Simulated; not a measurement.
**Worked example: the enthalpy of formation of C2HF3 (trifluoroethylene)**

C2HF3 has 6 atoms, charge 0, and is taken as a singlet. SMILES: `FC=C(F)F`. Geometry: relaxed at PBE0-D4/def2-TZVP.

Total energies at SVWN5/def2-SVPD; the atoms run unrestricted:

```tsv
species	state	energy (Eh)
C2HF3	singlet	-373.456198
F	doublet	-98.991156
C	triplet	-37.422791
H	doublet	-0.477468
```

Harmonic wavenumbers at PBE0-D4/def2-TZVP, in cm⁻¹: 234, 315, 493, 597, 635, 790, 960, 1202, 1295, 1391, 1858, 3264.

Measured heats of formation of the gaseous atoms at 298.15 K, in kJ/mol: F 79.4, C 716.9, H 218.0. Spin-orbit lowering of the atoms at 298 K (mean of the ground term's levels less their thermal mean, from spectra), in kJ/mol: F 1.29, C 0.02. Take 1 Eh = 2625.50 kJ/mol, 1 cm⁻¹ = 0.0119627 kJ/mol, RT = 2.479 kJ/mol.

Q: Work out the heat of formation of the gas at 298 K.

A: 
1. Electronic atomisation energy: 3 × (-98.991156) + 2 × (-37.422791) + (-0.477468) − (-373.456198) = 1.159680 Eh = 3044.7 kJ/mol.
2. Zero-point energy: half the sum of the wavenumbers, 6517 cm⁻¹ = 78.0 kJ/mol.
3. Thermal vibrational enthalpy, Σ hcν̃/(exp(hcν̃/kT) − 1): 4.2 kJ/mol. Translation, rotation and pV of a non-linear molecule: 4 RT = 9.9 kJ/mol.
4. The 6 free atoms carry 5/2 RT each: 37.2 kJ/mol.
5. Spin-orbit coupling lowers the free atoms by 3 × 1.29 + 2 × 0.02 = 3.9 kJ/mol.
6. Atomisation enthalpy at 298 K: 3044.7 − 3.9 − 78.0 − 4.2 − 9.9 + 37.2 = 2985.9 kJ/mol.
7. Sum of the atoms' heats of formation: 1890.0 kJ/mol. Heat of formation: 1890.0 − 2985.9 = -1095.9 kJ/mol.

The tabulated value is -487.8 kJ/mol (Active Thermochemical Tables; in doubt: newer work gives another value), so this level is off by -608.1 kJ/mol, or 25.6 % of the atomisation enthalpy that the table implies (2377.7 kJ/mol). The LDA overbinds, which puts heats of formation too low. Anharmonicity and any spin-orbit splitting of the molecule are left out.

Cost: 5 timed runs behind this took 0.08 to 42 s of wall time each (median 0.38 s), on 1 to 2 threads of Arm Neoverse V1 (where recorded). Of these: PBE0-D4/def2-TZVP vibrational analysis, 42 s on 2 threads. Some hosts were shared with other jobs. The program was a development build.
